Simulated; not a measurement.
# Nudged elastic band run: F₂H₂Si

The input (input.yaml):

```yaml
crystal:
  periodic: [false, false, false]
  atoms:
    - { symbol: Si, position_ang: [0.908592, 0.381174, -1.071023] }
    - { symbol: F, position_ang: [0.981952, 1.3892, 0.17287] }
    - { symbol: F, position_ang: [1.532657, -0.939391, -0.413169] }
    - { symbol: H, position_ang: [-1.871243, -0.621267, 0.387204] }
    - { symbol: H, position_ang: [-1.551859, -0.209714, 0.924018] }
basis:
  gaussian: { orbitals: def2-TZVP }
hamiltonian:
  xc: pbe0
  dispersion: d4
neb:
  order_check: false
  images: 7
  f_tol: 0.05
  max_iterations: 60
  optimiser: lbfgs
  climbing: immediate
  final_atoms:
    - { symbol: Si, position_ang: [-0.04966609, -0.01257892, 0.0154285] }
    - { symbol: F, position_ang: [0.53064704, 1.45366001, -0.14601615] }
    - { symbol: F, position_ang: [1.09598679, -1.04184836, -0.35976343] }
    - { symbol: H, position_ang: [-1.16069785, -0.18258459, -0.93830497] }
    - { symbol: H, position_ang: [-0.4161709, -0.21664613, 1.42855605] }
  initial_path:
    images:
      - { positions_ang: [[0.908592, 0.381174, -1.071023], [0.981952, 1.3892, 0.17287], [1.532657, -0.939391, -0.413169], [-1.871243, -0.621267, 0.387204], [-1.551859, -0.209714, 0.924018]] }
      - { positions_ang: [[0.72315395, 0.32878652, -0.9945501], [0.89088258, 1.37781735, 0.19779885], [1.42337626, -0.95811945, -0.34750186], [-1.70005787, -0.52611225, 0.2659607], [-1.33725592, -0.22237018, 0.87819241]] }
      - { positions_ang: [[0.53771591, 0.27639905, -0.9180772], [0.79981316, 1.36643471, 0.2227277], [1.31409552, -0.9768479, -0.28183472], [-1.52887274, -0.4309575, 0.14471739], [-1.12265284, -0.23502636, 0.83236683]] }
      - { positions_ang: [[0.35227786, 0.22401157, -0.84160429], [0.70874374, 1.35505206, 0.24765655], [1.20481478, -0.99557635, -0.21616758], [-1.35768761, -0.33580275, 0.02347409], [-0.90804976, -0.24768253, 0.78654124]] }
      - { positions_ang: [[0.16683981, 0.17162409, -0.76513139], [0.61767432, 1.34366942, 0.2725854], [1.09553403, -1.0143048, -0.15050045], [-1.18650248, -0.240648, -0.09776921], [-0.69344668, -0.26033871, 0.74071565]] }
      - { positions_ang: [[0.11271334, 0.12557334, -0.56999142], [0.5959175, 1.37116706, 0.16793501], [1.09564722, -1.02119069, -0.20281619], [-1.18005132, -0.22613215, -0.30790315], [-0.62412773, -0.24941557, 0.91267575]] }
      - { positions_ang: [[0.05858686, 0.07952259, -0.37485145], [0.57416068, 1.39866471, 0.06328463], [1.09576041, -1.02807658, -0.25513194], [-1.17360016, -0.2116163, -0.51803709], [-0.55480879, -0.23849242, 1.08463585]] }
      - { positions_ang: [[0.00446038, 0.03347183, -0.17971147], [0.55240386, 1.42616236, -0.04136576], [1.0958736, -1.03496247, -0.30744769], [-1.16714901, -0.19710045, -0.72817103], [-0.48548985, -0.22756928, 1.25659595]] }
      - { positions_ang: [[-0.04966609, -0.01257892, 0.0154285], [0.53064704, 1.45366001, -0.14601615], [1.09598679, -1.04184836, -0.35976343], [-1.16069785, -0.18258459, -0.93830497], [-0.4161709, -0.21664613, 1.42855605]] }
```

Command:

```bash
$ dft run input.yaml --threads 2 --pin off --max-ram 3072MiB --backend cpu --events-out ev --progress --plain --runs-dir out
```

Output, in part (warnings, iteration lines, the closing report on the highest movable image, with atoms numbered from 0):

```
NEB end point (image 0): max|allowed force component| = 2.548e-2 eV/Å (the criterion of neb.relax_end_points is 1.000e-2)
NEB end point (image 8): max|allowed force component| = 2.340e-2 eV/Å (the criterion of neb.relax_end_points is 1.000e-2)
NEB iter   1: max|band force component| = 5.544e0 eV/Å  barrier→ = 2.6266 eV  barrier← = 4.3196 eV  CI = image 5  Δτ_max = 0.0813 Å  (210 SCF iters)
NEB iter   2: max|band force component| = 1.910e0 eV/Å  barrier→ = 2.3483 eV  barrier← = 4.0414 eV  CI = image 5  Δτ_max = 0.0713 Å  (192 SCF iters)
NEB iter   3: max|band force component| = 2.195e0 eV/Å  barrier→ = 2.1563 eV  barrier← = 3.8494 eV  CI = image 5  Δτ_max = 0.0354 Å  (194 SCF iters)
NEB iter   4: max|band force component| = 8.839e-1 eV/Å  barrier→ = 2.1284 eV  barrier← = 3.8215 eV  CI = image 5  Δτ_max = 0.0211 Å  (194 SCF iters)
NEB iter   5: max|band force component| = 7.744e-1 eV/Å  barrier→ = 2.0976 eV  barrier← = 3.7907 eV  CI = image 5  Δτ_max = 0.0910 Å  (188 SCF iters)
NEB iter   6: max|band force component| = 1.463e0 eV/Å  barrier→ = 2.0231 eV  barrier← = 3.7161 eV  CI = image 5  Δτ_max = 0.0218 Å  (190 SCF iters)
NEB iter   7: max|band force component| = 5.488e-1 eV/Å  barrier→ = 2.0192 eV  barrier← = 3.7123 eV  CI = image 5  Δτ_max = 0.0077 Å  (187 SCF iters)
NEB iter   8: max|band force component| = 3.891e-1 eV/Å  barrier→ = 2.0159 eV  barrier← = 3.7090 eV  CI = image 5  Δτ_max = 0.0384 Å  (184 SCF iters)
NEB iter   9: max|band force component| = 2.936e-1 eV/Å  barrier→ = 2.0034 eV  barrier← = 3.6965 eV  CI = image 5  Δτ_max = 0.0278 Å  (189 SCF iters)
NEB iter  10: max|band force component| = 7.749e-1 eV/Å  barrier→ = 1.9999 eV  barrier← = 3.6930 eV  CI = image 5  Δτ_max = 0.0111 Å  (190 SCF iters)
NEB iter  11: max|band force component| = 2.296e-1 eV/Å  barrier→ = 1.9987 eV  barrier← = 3.6918 eV  CI = image 5  Δτ_max = 0.0031 Å  (186 SCF iters)
NEB iter  12: max|band force component| = 1.749e-1 eV/Å  barrier→ = 1.9984 eV  barrier← = 3.6914 eV  CI = image 5  Δτ_max = 0.0160 Å  (164 SCF iters)
NEB iter  13: max|band force component| = 1.531e-1 eV/Å  barrier→ = 1.9971 eV  barrier← = 3.6902 eV  CI = image 5  Δτ_max = 0.0143 Å  (190 SCF iters)
NEB iter  14: max|band force component| = 2.638e-1 eV/Å  barrier→ = 1.9973 eV  barrier← = 3.6904 eV  CI = image 5  Δτ_max = 0.0038 Å  (194 SCF iters)
NEB iter  15: max|band force component| = 9.588e-2 eV/Å  barrier→ = 1.9971 eV  barrier← = 3.6902 eV  CI = image 5  Δτ_max = 0.0022 Å  (164 SCF iters)
NEB iter  16: max|band force component| = 9.318e-2 eV/Å  barrier→ = 1.9970 eV  barrier← = 3.6901 eV  CI = image 5  Δτ_max = 0.0146 Å  (138 SCF iters)
NEB iter  17: max|band force component| = 2.331e-1 eV/Å  barrier→ = 1.9969 eV  barrier← = 3.6900 eV  CI = image 5  Δτ_max = 0.0034 Å  (195 SCF iters)
NEB iter  18: max|band force component| = 9.817e-2 eV/Å  barrier→ = 1.9969 eV  barrier← = 3.6900 eV  CI = image 5  Δτ_max = 0.0009 Å  (152 SCF iters)
NEB iter  19: max|band force component| = 5.900e-2 eV/Å  barrier→ = 1.9969 eV  barrier← = 3.6900 eV  CI = image 5  Δτ_max = 0.0072 Å  (129 SCF iters)
NEB iter  20: max|band force component| = 5.575e-2 eV/Å  barrier→ = 1.9968 eV  barrier← = 3.6899 eV  CI = image 5  Δτ_max = 0.0056 Å  (181 SCF iters)
NEB iter  21: max|band force component| = 8.363e-2 eV/Å  barrier→ = 1.9968 eV  barrier← = 3.6899 eV  CI = image 5  Δτ_max = 0.0013 Å  (146 SCF iters)
NEB iter  22: max|band force component| = 4.589e-2 eV/Å  barrier→ = 1.9968 eV  barrier← = 3.6899 eV  CI = image 5  Δτ_max = 0.0000 Å  (305 SCF iters)
Total energy: -13337.85659358 eV, -490.1571890903 hartree
Atom 0 at     0.146427     0.104803    -0.490648 Å, force     0.012259     0.010082    -0.034192 eV/Å
Atom 1 at     0.721929     1.463727     0.101803 Å, force     0.000385    -0.003457     0.005540 eV/Å
Atom 2 at     1.246052    -1.023202    -0.273736 Å, force     0.000697    -0.000164     0.007581 eV/Å
Atom 3 at    -1.276265    -0.232624    -0.241750 Å, force    -0.004274    -0.001769     0.009383 eV/Å
Atom 4 at    -0.838043    -0.312703     0.904231 Å, force    -0.009068    -0.004692     0.011689 eV/Å
Dipole moment:    -0.257691    -0.034613    -0.131098 e Å
```

It converged. Neighbouring images differ by up to 1.6 eV, so the band resolves the path poorly. Another band between the same ends (7 images) ends at a top of the same energy, where a vibrational analysis finds 1 clearly imaginary mode. The orbitals stay closed-shell, which can raise the energy where a bond breaks towards radicals; this wasn't checked here.

Final band (atoms are numbered from 1 in the order of the input):

```tsv
image	path coordinate (Å)	energy (kcal/mol)	H4–H5 (Å)	Si1–H4 (Å)	Si1–H5 (Å)
0	0.00	0.0	0.75	3.30	3.22
1	0.37	0.2	0.75	2.92	2.91
2	0.74	1.0	0.75	2.57	2.64
3	1.10	3.8	0.76	2.13	2.34
4	1.46	21.1	0.89	1.69	1.98
5	1.82	46.0	1.23	1.48	1.76
6	2.23	8.5	1.60	1.44	1.51
7	2.65	-29.2	2.06	1.46	1.45
8	3.06	-39.0	2.48	1.47	1.47
```

Run time: 2.9 min on 2 threads of Arm Neoverse V1, on a shared host, peak memory 0.19 GiB.
